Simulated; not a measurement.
# Anatase TiO₂ (metastable phase): cohesive energy by level of theory

No measured value is used here.

```json
[
 {"level (code)": "LDA", "value (eV/atom)": "[?]", "cell (Å³/atom)": "11.02"},
 {"level (code)": "BLYP", "value (eV/atom)": "6.62", "cell (Å³/atom)": "11.96"},
 {"level (code)": "PBE", "value (eV/atom)": "6.89", "cell (Å³/atom)": "11.67"},
 {"level (code)": "PBEsol", "value (eV/atom)": "7.34", "cell (Å³/atom)": "11.31"},
 {"level (code)": "PBE-D3(BJ)", "value (eV/atom)": "7.11", "cell (Å³/atom)": "11.44"},
 {"level (code)": "rVV10", "value (eV/atom)": "7.06", "cell (Å³/atom)": "11.74"},
 {"level (code)": "r²SCAN", "value (eV/atom)": "6.78", "cell (Å³/atom)": "11.40"},
 {"level (code)": "r²SCAN-D4", "value (eV/atom)": "[?]", "cell (Å³/atom)": "11.32"},
 {"level (code)": "HSE06", "value (eV/atom)": "[?]", "cell (Å³/atom)": "11.30"}
]
```

Some entries are withheld; supply them.


- LDA, value (eV/atom): 8.10
- r²SCAN-D4, value (eV/atom): 6.86
- HSE06, value (eV/atom): 6.44

BLYP, HSE06: the free atom's electronic state is in doubt. LDA: the free Ti atom has fractional occupations (site moment about 3.3 μB), not a pure atomic configuration. PBE, PBE-D3(BJ), PBEsol: the free Ti atom is in a 4 μB state (3d³4s¹), whereas the real atom's ground state is the 3d²4s² triplet (2 μB). Each level is taken at its own relaxed cell. Cutoffs and k meshes differ between the levels. The program's density-functional and Hartree–Fock values are scalar-relativistic unless marked +SOC, with PAW data made under PBE.
